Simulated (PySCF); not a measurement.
A mixed set of molecules.

All values: CAM-B3LYP/def2-SVPD (PySCF) at PBE0-D3(BJ)/def2-SVP geometries, gas phase, one conformer each. Core orbitals are frozen in the response; Δα² is half the sum of the squared differences of the principal polarisabilities. Atoms past krypton carry effective core potentials. The calculation is non-relativistic apart from the core potentials, for gallium too. Dipoles and anisotropies that the point group forbids are given as zero.

Problem. Rank by mean static polarisability, highest first.
A. `[H][Sn]([CH3])([CH3])[F]`
B. `[C@H]1(CCl)OCOCC1`
C. `FC(F)C(F)F`
D. `CN(C1CCC1)[SiH2]Cl`
E. `[O+]#[C-]->[Mo]1(<-[C-]#[O+])(<-[C-]#[O+])(<-[C-]#[O+])(<-[C-]#[O+])<-[CH]#[CH]->1`
F. `[Cl+]1[GaH2-][Cl+][GaH2-]1`

Solution. E (21.51 Å³), D (15.40 Å³), F (12.70 Å³), B (11.82 Å³), A (9.57 Å³), C (4.47 Å³).

Problem. Rank by dipole moment, highest first.
A. `[O+]#[C-]->[Mo]1(<-[C-]#[O+])(<-[C-]#[O+])(<-[C-]#[O+])(<-[C-]#[O+])<-[CH]#[CH]->1` (Mo(C2H2)(CO)5)
B. `[CH3:1][C:2](=[O:3])[O:4][C@H:5]([CH3:6])[CH2:7][Cl:8]` with C1–C2–O4–C5 -178°, C2–O4–C5–C6 -162°, O4–C5–C7–Cl8 58°
C. SnHMe2F, `[F][SnH]([CH3])[CH3]`
D. `[CH3:1][N:2]([SiH2:3][Cl:4])[CH:5]1[CH2:6][CH2:7][CH2:8]1` with C1–N2–Si3–Cl4 92°, C1–N2–C5–C6 -66°, N2–C5–C6–C7 -146°, C5–C6–C7–C8 21°, C6–C7–C8–C5 -22°, N2–C5–C8–C7 146°
E. `[Cl:1][CH2:2][C@@H:3]1[CH2:4][CH2:5][O:6][CH2:7][O:8]1` with Cl1–C2–C3–C4 -65°, C2–C3–C4–C5 -171°, C3–C4–C5–O6 53°, C4–C5–O6–C7 -57°, C5–O6–C7–O8 61°
F. quadricyclane, `C1[C@H]2[C@@H]3[C@H]2[C@@H]2[C@H]1[C@H]32`

Solution. C (3.40 D), A (2.63 D), D (2.32 D), B (1.74 D), E (0.98 D), F (0.03 D).

Problem. Rank by vertical ionisation energy (ΔSCF), highest first.
A. `[O+]#[C-]->[Mo]1(<-[C-]#[O+])(<-[C-]#[O+])(<-[C-]#[O+])(<-[C-]#[O+])<-[CH]#[CH]->1`
B. `[CH3][SnH]([CH3])[F]`
C. `FC(F)C(F)F`
D. `C1=C[C@H]2C=C[C@@H]1C2`
E. `[Cl+]1[GaH2-][Cl+][GaH2-]1`

Solution. C (12.85 eV), E (10.66 eV), B (10.53 eV), D (8.60 eV), A (7.79 eV).

All values together:

```
                                                                            SMILES     formula  μ (D)  HOMO (eV)  LUMO (eV)  α (Å³)  Δα (Å³)  electrons  α per electron (Å³)  ΔSCF removal energy (eV)
                                                        [Cl+]1[GaH2-][Cl+][GaH2-]1    Cl2Ga2H4   0.00      -9.81      -0.22   12.70     2.54        100                0.127                     10.66
                                                            C1=C[C@H]2C=C[C@@H]1C2        C7H8   0.04      -7.81       0.75   10.63     1.91         50                0.213                      8.60
                                                                        FC(F)C(F)F      C2H2F4   2.45     -11.61       1.10    4.47     0.16         50                0.089                     12.85
                                                                CN([SiH2]Cl)C1CCC1  C5H12ClNSi   2.32      -8.06       1.18   15.40     2.22         80                0.193                         –
                                                                CC(=O)O[C@H](C)CCl    C5H9ClO2   1.74      -9.63       1.08   12.00     1.69         72                0.167                         –
                                                          [H][Sn]([CH3])([CH3])[F]     C2H7FSn   3.40      -9.71       0.78    9.57     2.21         78                0.123                     10.53
                                         C1[C@H]2[C@@H]3[C@H]2[C@@H]2[C@H]1[C@H]32        C7H8   0.03      -7.81       1.55   10.02     0.81         50                0.200                      8.57
[O+]#[C-]->[Mo]1(<-[C-]#[O+])(<-[C-]#[O+])(<-[C-]#[O+])(<-[C-]#[O+])<-[CH]#[CH]->1    C7H2MoO5   2.63      -7.44      -0.65   21.51     0.91        126                0.171                      7.79
                                                                  ClC[C@@H]1CCOCO1    C5H9ClO2   0.98      -9.48       1.35   11.82     3.14         72                0.164                         –
```

Conformers: `[F:1][CH:2]([F:3])[CH:4]([F:5])[F:6]` with F1–C2–C4–F5 -70°; `[CH3:1][N:2]([SiH2:3][Cl:4])[CH:5]1[CH2:6][CH2:7][CH2:8]1` with C1–N2–Si3–Cl4 92°, C1–N2–C5–C6 -66°, N2–C5–C6–C7 -146°, C5–C6–C7–C8 21°, C6–C7–C8–C5 -22°, N2–C5–C8–C7 146°; `[CH3:1][C:2](=[O:3])[O:4][C@H:5]([CH3:6])[CH2:7][Cl:8]` with C1–C2–O4–C5 -178°, C2–O4–C5–C6 -162°, O4–C5–C7–Cl8 58°; `[O+]#[C-]->[Mo]1(<-[C-]#[O+])(<-[C-]#[O+])(<-[C-]#[O+])(<-[C-]#[O+])<-[CH]#[CH]->1` (singlet state); `[Cl:1][CH2:2][C@@H:3]1[CH2:4][CH2:5][O:6][CH2:7][O:8]1` with Cl1–C2–C3–C4 -65°, C2–C3–C4–C5 -171°, C3–C4–C5–O6 53°, C4–C5–O6–C7 -57°, C5–O6–C7–O8 61°.

A dash marks a removal energy that wasn't run or isn't settled.

Problem. By how much does the ΔSCF value exceed −ε(HOMO) over the species that have both?

Solution. By 0.35 to 1.24 eV, 0.80 eV on average, over 6 species.

Cost: 9 timed runs behind this (TDDFT CAM-B3LYP/def2-SVPD; inputs of 8 to 20 atoms) needed 23 s to 20 min of wall time each (median 1.7 min), on one thread of various AMD EPYC and Arm Neoverse processors (where recorded). Some hosts were shared with other jobs.
